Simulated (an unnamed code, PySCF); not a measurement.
**C3H8 (SMILES CCC): properties at several levels of theory**

**Molecular properties.** Dipole moment: 0.09 D (M06-2X/def2-TZVPD, PySCF) [1]. Dipole moment: 0.10 D (PBE/def2-TZVPD, PySCF) [1]. Dipole moment: 0.10 D (PBE/def2-TZVPD, PySCF) [2]. Dipole moment: 0.09 D (r2SCAN/def2-TZVPD, PySCF) [2]. Highest occupied level: -10.44 eV (M06-2X/def2-TZVPD, PySCF) [1]. Highest occupied level: -7.69 eV (PBE/def2-TZVPD, PySCF) [2]. Highest occupied level: -7.70 eV (PBE/def2-TZVPD, PySCF) [1]. Highest occupied level: -7.99 eV (r2SCAN/def2-TZVPD, PySCF) [2]. Mean static polarisability: 40.7 bohr³ (M06-2X/def2-TZVPD, PySCF) [1]. Mean static polarisability: 43.0 bohr³ (PBE/def2-TZVPD, PySCF) [2]. Mean static polarisability: 43.0 bohr³ (PBE/def2-TZVPD, PySCF) [1]. Mean static polarisability: 41.9 bohr³ (r2SCAN/def2-TZVPD, PySCF) [2]. Orbital gap: 11.06 eV (M06-2X/def2-TZVPD, PySCF) [1]. Orbital gap: 7.55 eV (PBE/def2-TZVPD, PySCF) [1]. Orbital gap: 7.55 eV (PBE/def2-TZVPD, PySCF) [2]. Orbital gap: 8.68 eV (r2SCAN/def2-TZVPD, PySCF) [2]. Atomisation energy: 1008.7 kcal/mol (CCSD(T)/CBS(cc-pVTZ,cc-pVQZ) + [CCSDT(Q) - CCSD(T)]/cc-pVDZ + core + X2C, the unnamed code) [3]. Atomisation energy De: 4213.2 kJ/mol (RI-MP2/CBS(cc-pVTZ,cc-pVQZ)+[CCSD(T)-MP2]/cc-pVTZ, the unnamed code) [4]. Dipole moment: 0.08 D (measured (NIST CCCBDB, as tabulated in the package chemicals)) [5].

[1] gas phase, geometry ωB97X-D3(BJ)/def2-SVP. [2] gas phase, geometry B3LYP-D3(BJ)/def2-SVP. [3] electronic, to ground-state atoms. No spin-orbit coupling. [4] geometry B3LYP-D3(BJ)/def2-TZVP (unnamed code). Frozen core, no spin-orbit coupling. [5] gas phase.

Levels differ between rows, so values are not all on one footing.
